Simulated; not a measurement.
**K3Sb (Fm-3m, No. 225; cell taken from a computed entry)**

Computed with PBE (PAW).

Settings: plane-wave cutoff 520 eV, 8×8×8 k mesh, Fermi–Dirac smearing 0.01 eV, scalar-relativistic PAW data made under PBE.

Cell (relaxed with PBEsol):

```cif
data_K3Sb
_chemical_formula_sum 'K3 Sb1'
_space_group_name_H-M_alt 'P 1'
_space_group_IT_number 1
_cell_length_a 5.93180
_cell_length_b 5.93180
_cell_length_c 5.93180
_cell_angle_alpha 60.000
_cell_angle_beta 60.000
_cell_angle_gamma 60.000
loop_
_space_group_symop_operation_xyz
  'x, y, z'
loop_
_atom_site_label
_atom_site_type_symbol
_atom_site_fract_x
_atom_site_fract_y
_atom_site_fract_z
_atom_site_occupancy
K1 K 0.50000 0.50000 0.50000 1
K2 K 0.75000 0.75000 0.75000 1
K3 K 0.25000 0.25000 0.25000 1
Sb1 Sb 0.00000 0.00000 0.00000 1
```

```json
{
 "band_gap": "0.89 eV"
}
```

Note: cell and atoms aren't relaxed at this level (pressure 0.9 GPa).

Spin–orbit coupling is not included; with these elements it can move the gap by several tenths of an eV or more.

Cost on a shared machine: very roughly 14 core-seconds.
